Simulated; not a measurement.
CHF₃O (`OC(F)(F)F`). Total charge 0; spin multiplicity 1. All single points use the PBE0-D4/def2-TZVP geometry. It is one conformer, not always the lowest.

```xyz
6

O     0.907    0.579    0.179
C    -0.300    0.020    0.010
F    -0.499   -0.387   -1.251
F    -1.222    0.913    0.315
F    -0.474   -1.057    0.789
H     1.587   -0.067   -0.043
```

Question: What is the dipole moment at B3LYP/def2-TZVPP? (Best estimate.)

Answer: The calculation gave: 1.98 D, with components (1.83, -0.71, -0.26) D in this frame, pointing from negative to positive charge.

Question: And with PBE, r2SCAN, ωB97M-V? (Estimate.)

Answer: Computed: PBE 1.91 D, r2SCAN 1.95 D, ωB97M-V 1.97 D.

Question: Give the Mulliken charges with B3LYP, PBE, r2SCAN in def2-TZVPP. (Estimate.)

Answer: The calculation gave: 
```tsv
atom	B3LYP	PBE	r2SCAN
O1	-0.26	-0.23	-0.28
C2	0.57	0.41	0.57
F3	-0.18	-0.14	-0.18
F4	-0.16	-0.12	-0.16
F5	-0.18	-0.14	-0.18
H6	0.22	0.22	0.23
```

B3LYP here is the variant with VWN-RPA as its local correlation; programs differ in this.

Wall-clock times of runs on this molecule (6 atoms): PBE0-D4/def2-TZVPP single point, 1.6 s; B97M-V/def2-TZVPP single point, 3.9 s; PBE0-D4/def2-TZVP relaxation, 16 s; PBE0-D4/def2-TZVP vibrational analysis, 60 s. They ran on 2 threads (processor not recorded). The program was a development build.
